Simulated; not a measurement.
in.yaml

```yaml
crystal:
  periodic: [false, false, false]
  atoms:
    - {symbol: O, position_ang: [0.083836, 0.210030, 1.429665]}
    - {symbol: O, position_ang: [-0.081038, 0.425173, -1.378521]}
    - {symbol: Si, position_ang: [-0.004418, -0.400984, -0.084707]}
    - {symbol: H, position_ang: [0.078691, 1.090311, 1.548461]}
basis:
  gaussian: {orbitals: cc-pVDZ}
magnetization: {spin_polarized: false, initial_magnetization: 1}
correlation: {active_space: {ras: {orbitals: [8, 1, 35], electrons: 17, max_holes: 2, max_particles: 2}, fixed_orbitals: true}}
scf: {lower_state_search: off}
```

```sh
$ dft run in.yaml --threads 1 --pin off --events-out ev --progress --plain --max-ram 2393MiB
```

The program prints:

```
these checks for a lower state are left out or cut short: stability, starts, cluster_reference, orbital_swaps, neighbouring_geometries, increment
483 factors; integrals over basis functions are off by at most 1.5e-3 eV
mean field evaluation 1: about -11946.7931 eV, gradient 4.8e1 eV
mean field evaluation 2: about -11946.8407 eV, gradient 4.8e1 eV
mean field evaluation 4: about -11951.7936 eV, gradient 8.7e0 eV
mean field evaluation 8: about -11952.0143 eV, gradient 1.1e0 eV
mean field evaluation 16: about -11952.0448 eV, gradient 2.5e-6 eV
mean field -11952.04477929 eV, -439.2295442521 hartree, gradient 2.6e-6 eV, S^2 0.750000; 0 other end points of the search recorded, 0 dependent functions left out
reference -11952.04477929 eV, -439.2295442521 hartree; 16, 15 occupied and 35, 36 virtual orbitals, 483 factors
state -11963.29037309 eV, -439.6428122017 hartree
Total energy: -11963.29037309 eV, -439.6428122017 hartree
Checks for a lower state left out: stability, starts, cluster_reference, orbital_swaps, neighbouring_geometries, increment
```

Natural occupations: 1.9883 1.9874 1.9773 1.9759 1.9754 1.9709 1.9672 1.9642 1.0004 0.0333 0.0264 0.0193 0.0150 0.0133 0.0109 0.0097 0.0083 0.0050 0.0048 0.0045 0.0043 0.0042 0.0040 0.0039.

Ran on 1 thread of Arm Neoverse V2, shared host: 12 s wall, 0.17 GiB peak host memory.
